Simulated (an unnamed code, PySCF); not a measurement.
Molecule: C₃H₅O, charge 0, multiplicity 2. It need not be the lowest isomer of its formula. 
Structure (B3LYP-D3(BJ)/def2-TZVP (unnamed code) minimum search):
```
C
C 1 1.3789
O 2 1.3585 1 124.81
H 3 0.9656 2 109.77 1 0.00
C 1 1.3790 2 125.34 3 180.00
H 5 1.0794 1 121.08 2 180.00
H 2 1.0810 3 112.02 4 -180.00
H 5 1.0821 6 117.61 1 180.00
H 1 1.0893 2 116.76 7 -180.00
```
Charge 0, spin multiplicity 2.
Markedly spin-contaminated UHF reference, which strains HF, MP2 and, less, CCSD(T): C=C[CH]O.

Wanted: enthalpy of formation at 298 K (from the atomisation energy, B3LYP-D3(BJ)/def2-TZVP harmonic zero-point and thermal terms from PySCF, and the atoms' enthalpies of formation in the G2/97 table; no spin-orbit terms, and no core term in the frozen-core levels), in kcal/mol. Correlated levels leave the core frozen unless marked. UHF or UKS for open shells. Spin-orbit coupling is left out. Non-relativistic. The coupled-cluster limit lacks core correlation, which all-electron functionals hold. CBS(X,Y): correlation extrapolated as X^-3; Hartree-Fock from the larger set. [CCSD(T)-MP2]/basis is that difference in the basis named.

```json
[
 {"level": "PBE-D3(BJ)/def2-TZVPD", "program": "unnamed code + dftd3", "enthalpy of formation at 298 K (kcal/mol)": "-30.9", "minus last row": "-31.8"},
 {"level": "PBE-D4/def2-TZVPD", "program": "unnamed code + dftd4", "enthalpy of formation at 298 K (kcal/mol)": "-30.6", "minus last row": "-31.5"},
 {"level": "revPBE-D3(BJ)/def2-TZVPD", "program": "unnamed code + dftd3", "enthalpy of formation at 298 K (kcal/mol)": "-4.9", "minus last row": "-5.8"},
 {"level": "HSE06-D4/def2-TZVPD", "program": "unnamed code + dftd4", "enthalpy of formation at 298 K (kcal/mol)": "-10.9", "minus last row": "-11.8"},
 {"level": "B2PLYP-D4/def2-TZVPD", "program": "unnamed code + dftd4", "enthalpy of formation at 298 K (kcal/mol)": "6.4", "minus last row": "5.5"},
 {"level": "PBE-QIDH/def2-TZVPD", "program": "unnamed code", "enthalpy of formation at 298 K (kcal/mol)": "5.6", "minus last row": "4.7"},
 {"level": "RI-MP2/CBS(aug-cc-pVTZ,aug-cc-pVQZ)+[CCSD(T)-MP2]/aug-cc-pVTZ", "program": "unnamed code", "enthalpy of formation at 298 K (kcal/mol)": "0.9", "minus last row": "0.0"}
]
```
